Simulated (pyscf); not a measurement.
H₃Si–AsH–GaH–AsH₂ + H₂ → H₂As–GaH–AsH₂ + SiH₄ (four-centre exchange; singlet surface; As–Si, H–H broken, As–H, H–Si formed). Single points on ωB97X-D3(BJ)/def2-SVP structures (PySCF, gas phase). Energies in kcal/mol from the separated reactants.

```csv
level,barrier,reaction energy
ωB97X-D3(BJ)/def2-TZVP,64.1,+9.7
PBE/def2-TZVP,53.4,+4.5
r²SCAN/def2-TZVP,?,+5.4
PBE0-D3(BJ)/def2-TZVP,57.1,+6.1
ωB97M-D3(BJ)/def2-TZVP,?,?
HF/def2-TZVP,85.6,-7.3
```

Task: Some entries are withheld; supply them.

Result: 
- r²SCAN/def2-TZVP, barrier: 57.4
- ωB97M-D3(BJ)/def2-TZVP, barrier: 63.5
- ωB97M-D3(BJ)/def2-TZVP, reaction energy: +3.1

The functionals in the table span 10.7 kcal/mol in this barrier, from PBE to ωB97X-D3(BJ)/def2-TZVP. On the product side the descent ends in a complex (not fully relaxed), 6.2 kcal/mol under the separated species and 60.7 kcal/mol under the saddle at ωB97X-D3(BJ)/def2-TZVP. At the saddle there is also a short Ga–Si contact. The separate H₃Si–AsH–GaH–AsH₂ has a close Ga–Si contact too, which is no ordinary dative bond, since the silicon of SiH₃ has no lone pair to give. This is the saddle that the search found; another between the same sides may lie lower. Elements up to Kr have no core potential and no relativistic terms here.
